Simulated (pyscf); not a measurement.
# Four-centre exchange: HO–Zn–Cl + H₂S -> HS–O–Zn–Cl + H₂

Gas phase, singlet surface, charge 0. Bonds broken: O1–H4, S5–H6. Bonds formed: O1–S5, H4–H6. Single points on ωB97X-D3(BJ)/def2-SVP structures (PySCF, gas phase).

Transition state (Å):

```xyz
7

O     -0.3186    -0.3175     0.8939
Zn     1.1604     0.6053    -0.3865
Cl     2.6889     2.0716    -0.3844
H     -1.1571    -0.7944     1.3225
S     -0.5263    -1.0255    -0.6438
H     -1.9114    -1.5590     0.4834
H     -1.4479    -0.2730    -1.2871
```

One imaginary mode, 957i cm⁻¹; descent along it reached the two sides named, in the forms told below.

```csv
bond,change,reactant side (Å),saddle,product side
O1–H4,breaks,0.962,1.056,2.328
S5–H6,breaks,1.345,1.864,3.9
O1–S5,forms,3.5,1.706,1.677
H4–H6,forms,3.6,1.363,0.764
```

Electronic energies relative to the separated reactants (eV):

```json
[
 {"level": "ωB97X-D3(BJ)/def2-TZVP", "barrier": "3.75", "reaction energy": "+1.47", "reverse barrier": "2.28"},
 {"level": "PBE/def2-TZVP", "barrier": "3.13", "reaction energy": "+1.48", "reverse barrier": "1.65"},
 {"level": "r²SCAN/def2-TZVP", "barrier": "3.39", "reaction energy": "+1.51", "reverse barrier": "1.89"},
 {"level": "B3LYP-D3(BJ)/def2-TZVP", "barrier": "3.53", "reaction energy": "+1.49", "reverse barrier": "2.05"},
 {"level": "PBE0-D3(BJ)/def2-TZVP", "barrier": "3.44", "reaction energy": "+1.55", "reverse barrier": "1.88"},
 {"level": "M06-2X/def2-TZVP", "barrier": "3.73", "reaction energy": "+1.48", "reverse barrier": "2.25"},
 {"level": "ωB97M-D3(BJ)/def2-TZVP", "barrier": "3.77", "reaction energy": "+1.57", "reverse barrier": "2.20"},
 {"level": "HF/def2-TZVP", "barrier": "4.96", "reaction energy": "+1.74", "reverse barrier": "3.22"}
]
```

With ωB97M-D3(BJ)/def2-TZVP energies and thermal terms (ideal gas, 1 atm, RRHO with modes under 100 cm⁻¹ raised to 100, one conformer, R ln 2 for chiral ones without a mode under 150 cm⁻¹), in eV:

| T (K) | ΔH‡ | ΔG‡ | ΔH | ΔG |
|---|---|---|---|---|
| 298 | 3.69 | 4.16 | +1.46 | +1.54 |
| 600 | 3.69 | 4.65 | +1.50 | +1.61 |
| 900 | 3.72 | 5.12 | +1.53 | +1.66 |
| 1200 | 3.76 | 5.58 | +1.56 | +1.70 |

On the reactant side the descent ends in an adduct with a S–Zn contact (not fully relaxed), 0.45 eV under the separated species and 4.21 eV under the saddle at ωB97X-D3(BJ)/def2-TZVP. The same reactants have a lower exit, to H₂O + HS–Zn–Cl (barrier -0.18 eV at ωB97M-D3(BJ), against +3.77 eV here). One saddle was located; it need not be the lowest between these sides. Elements up to Kr have no core potential and no relativistic terms here.
